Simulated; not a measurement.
in.yaml

```yaml
crystal:
  periodic: [false, false, false]
  atoms:
    - {symbol: B, position_ang: [-2.337324, 0.040114, 0.000000]}
    - {symbol: H, position_ang: [-2.934057, 1.073685, 0.000000]}
    - {symbol: H, position_ang: [-2.934057, -0.993457, 0.000000]}
    - {symbol: H, position_ang: [-0.529324, 0.040114, 0.000000]}
    - {symbol: Si, position_ang: [1.012676, 0.040114, 0.000000]}
    - {symbol: H, position_ang: [1.624857, -0.834170, 1.090012]}
    - {symbol: H, position_ang: [1.624857, -0.834170, -1.090012]}
basis:
  gaussian: {orbitals: 6-31G}
magnetization: {spin_polarized: false}
correlation: {method: qcisd_t, electrons: all}
scf: {lower_state_search: light}
```

```sh
$ dft run in.yaml --threads 1 --pin off --events-out ev --progress --plain --max-ram 2393MiB
```

How does this run end?

Refused. The input was made wrong on purpose (a method name that the input doesn't accept), so the run isn't a sound calculation of what was asked.
```
Error: YAML parse error: error: line 14 column 23: unknown variant `qcisd_t`, expected one of mp2, rpa, ccsd, ccsd_t, bccd, bccd_t, ccsdt, ccsdt_q, ccsdt_q_b, ccsdtq, fci, sc_nevpt2, fic_nevpt4_sd, fic_mrcisd_q, fic_mrcisd_q_relaxed
  --> <input>:14:23
   |
12 |   gaussian: {orbitals: 6-31G}
13 | magnetization: {spin_polarized: false}
14 | correlation: {method: qcisd_t, electrons: all}
   |                       ^ unknown variant `qcisd_t`, expected one of mp2, rpa, ccsd, ccsd_t, bccd, bccd_t, ccsdt, ccsdt_q, ccsdt_q_b, ccsdtq, fci, sc_nevpt2, fic_nevpt4_sd, fic_mrcisd_q, fic_mrcisd_q_relaxed
15 | scf: {lower_state_search: light}
   |
```

Timing: the CCSD(T)/6-31G run behind this (7 atoms in its input) lasted 0.03 s of wall time on one thread of Arm Neoverse V1. The host was shared, so the time is rough. The program was a development build.
